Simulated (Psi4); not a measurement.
# BF (SMILES [B]F) at MP2/CBS (density fitting, density fitting for correlation, extrapolation mp2/cc-pv[tq]z)

What is the vertical ionisation energy of BF at MP2/CBS (density fitting, density fitting for correlation, extrapolation mp2/cc-pv[tq]z)? 

The calculation is run with Psi4 1.11.

7 further runs of the same task are left out: 2 that didn't finish, 5 set aside as unsound or not needed.

## (1) The structure to begin with

BF: 2 atoms, total charge 0, spin state singlet. SMILES: `[B]F`. The coordinates come from a GFN2-xTB relaxation.

Bond lengths: B1–F2 1.244 Å.

## (2) A single-point energy at MP2/CBS (density fitting, density fitting for correlation, extrapolation mp2/cc-pv[tq]z)

calc.py reads:

```python
import psi4

psi4.set_memory('1600 MB')
psi4.set_num_threads(1)
psi4.core.set_output_file('output.dat', False)

geom = psi4.geometry("""
0 1
B      0.00000000     0.00000000     0.00000000
F      0.00000000     0.00000000     2.35155629
units au
no_reorient
no_com
""")

psi4.set_options({
    'freeze_core': True,
})

e, wfn = psi4.energy("mp2/cc-pv[tq]z", molecule=geom, return_wfn=True)
print(f'mp2/cc-pv[tq]z energy: {e:.10f} Eh')
```

The run is started by

```console
$ python calc.py
```

output.dat, cut to the lines that bear on the results:

```text
[...]
  Running in c2v symmetry.
[...]
  Nuclear repulsion =   19.136263159577609
[...]
  Multiplicity = 1
[...]
  Nalpha       = 7
  Nbeta        = 7
[...]
    Number of basis functions: 110
[...]
   @DF-RHF iter   1:  -124.14854543123062   -7.22581e-01   4.15162e-03 DIIS/ADIIS
[...]
   @DF-RHF iter   9:  -124.15595980341713   -7.06279e-12   8.29615e-09 DIIS
[...]
    Orbital Energies [Eh]
    ---------------------
    Doubly Occupied:
       1A1   -26.383455     2A1    -7.703097     3A1    -1.709690
       4A1    -0.861868     1B2    -0.751747     1B1    -0.751747
       5A1    -0.401852
[...]
  @DF-RHF Final Energy:  -124.15595980341713
   => Energetics <=
    Nuclear Repulsion Energy =             19.1362631595776094
    One-Electron Energy =                -209.4575347228507098
    Two-Electron Energy =                  66.1653117598559817
    Total Energy =                       -124.1559598034171330
[...]
 Multipole Moments:
 ------------------------------------------------------------------------------------
     Multipole            Electronic (a.u.)      Nuclear  (a.u.)        Total (a.u.)
 ------------------------------------------------------------------------------------
 L = 1.  Multiply by 2.5417464519 to convert [e a0] to [Debye]
 Dipole X            :          0.0000000            0.0000000            0.0000000
 Dipole Y            :          0.0000000            0.0000000            0.0000000
 Dipole Z            :        -20.7762574           21.1640066            0.3877492
 Magnitude           :                                                    0.3877492
[...]
```

On the terminal:

```text
mp2/cc-pv[tq]z energy: -124.5364406853 Eh
```

Run time: 3.6 s. Hardware: 1 thread of AMD EPYC 9R45 (Zen 5), shared host; peak memory 0.24 GiB.

## (3) The doublet cation at the same level

input.in reads:

```
memory 1600 mb

molecule system {
  1 2
  B      0.000000     0.000000     0.000000
  F      0.000000     0.000000     1.244390
  units angstrom
  no_reorient
  no_com
}

set {
  reference   uhf
  freeze_core true
}

energy("mp2/cc-pv[tq]z")
```

The run is started by

```console
$ psi4 -n 1 input.in input.out
```

input.out, cut to the lines that bear on the results:

```text
[...]
  Running in c2v symmetry.
[...]
  Nuclear repulsion =   19.136263133061178
[...]
  Multiplicity = 2
[...]
  Nalpha       = 7
  Nbeta        = 6
[...]
    Number of basis functions: 110
[...]
   @DF-UHF iter   1:  -123.73551601650249   -3.09552e-01   5.67055e-03 ADIIS/DIIS
[...]
   @DF-UHF iter  12:  -123.79263785194333   -7.67386e-13   7.20208e-09 DIIS
[...]
   @S^2 Observed:                7.533546392E-01
[...]
    Orbital Energies [Eh]
    ---------------------
    Alpha Occupied:
       1A1   -26.711896     2A1    -8.180355     3A1    -2.024187
       4A1    -1.174902     1B2    -1.054230     1B1    -1.054230
       5A1    -0.888371
    Alpha Virtual:
       2B1    -0.243700     2B2    -0.243700     6A1    -0.057129
       7A1     0.010786     3B2     0.037154     3B1     0.037154
       8A1     0.213971     9A1     0.226244     1A2     0.226244
       4B1     0.342442     4B2     0.342442    10A1     0.512095
       5B1     0.780703     5B2     0.780703    11A1     0.792087
      12A1     1.041611     6B2     1.117461     6B1     1.117461
[...]
  @DF-UHF Final Energy:  -123.79263785194333
   => Energetics <=
    Nuclear Repulsion Energy =             19.1362631330611777
    One-Electron Energy =                -204.6083191490984063
    Two-Electron Energy =                  61.6794181640939243
    Total Energy =                       -123.7926378519433115
  UHF NO Occupations:
  HONO-2 :    1 B2 1.9991934
  HONO-1 :    1 B1 1.9991934
[...]
 Multipole Moments:
 ------------------------------------------------------------------------------------
     Multipole            Electronic (a.u.)      Nuclear  (a.u.)        Total (a.u.)
 ------------------------------------------------------------------------------------
 L = 1.  Multiply by 2.5417464519 to convert [e a0] to [Debye]
 Dipole X            :          0.0000000            0.0000000            0.0000000
 Dipole Y            :          0.0000000            0.0000000            0.0000000
 Dipole Z            :        -21.2471291           21.1640066           -0.0831224
 Magnitude           :                                                    0.0831224
[...]
```

Run time: 3.9 s. Hardware: 1 thread of AMD EPYC 9R45 (Zen 5), shared host; peak memory 0.24 GiB.

## (4) Summary of results

Level: MP2/CBS (density fitting, density fitting for correlation, extrapolation mp2/cc-pv[tq]z).

| quantity | value |
| --- | --- |
| singlet BF: total energy | -124.53644 Eh |
| singlet BF: correlation energy | -370.2 mEh |
| doublet cation: total energy | -124.13872 Eh |
| doublet cation: correlation energy | -335.5 mEh |
| doublet cation: ⟨S²⟩ of the reference determinant | 0.753 |
| vertical ionisation energy (to the doublet cation) | 10.823 eV |

The vertical ionisation energy comes to 10.82 eV (250 kcal/mol).
